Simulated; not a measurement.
bcc W, treated with HSE06 (PAW).

The geometries are from r²SCAN and were not relaxed again under HSE06, which leaves forces of up to 0.19 eV/Å in the slab. The unreconstructed slab of the (100) face has 8 atoms, two equal faces of 10.041 Å² each and an energy of -83080.0800 eV. A bulk cell of 2 atoms with the same orientation and in-plane k mesh has -20771.4978 eV. Energies are extrapolated to zero smearing.

Settings: plane-wave cutoff 500 eV, 8×8×1 k mesh (along the axes of the cell as run), Fermi–Dirac smearing 0.1 eV, scalar-relativistic PAW data made under PBE.

Worked out: γ = (E_slab − N E_bulk per atom)/2A = [-83080.0800 − 8 × (-20771.4978/2)]/(2 × 10.041) = 0.2944 eV/Å². With 16.022 J/m² per eV/Å² this is 4.72 J/m², or 2.96 eV per surface cell and face.

Note: exact exchange on metals is sensitive to the k mesh and can open a false gap; the run warned that its exchange threshold was loose for the stress.
